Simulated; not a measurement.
System: antiferromagnetic (type II) rock-salt NiO. Method: PBE (plane waves, PAW).

Settings: plane-wave cutoff 520 eV, 14×14×14 k mesh, Fermi–Dirac smearing 0.01 eV, spin-polarised with opposed moments, scalar-relativistic PAW data made under PBE.

Properties against volume:

Shape and atoms are relaxed at each volume. c is that of the hexagonal cell of 6 atoms, which ignores the moments; the antiferromagnetic order doubles the cell along c.

```
V (Å³/atom)  P (GPa)  direct gap at Γ (eV)  smallest gap on the k mesh (eV)  c (Å)
-----------  -------  --------------------  -------------------------------  -----
8.840           8.66                 2.444                            0.952  7.123
9.024           4.09                 2.400                            0.949  7.177
9.209           0.00                 2.358                            0.946  7.229
9.393          -3.66                 2.275                            0.942  7.280
9.577          -6.94                 2.171                            0.937  7.330
```

The fundamental gap (0.94 eV at the equilibrium volume, with added k points) lies elsewhere than Γ–Γ.

Note: without U or exact exchange, gaps and moments of open d shells tend to come out too small.
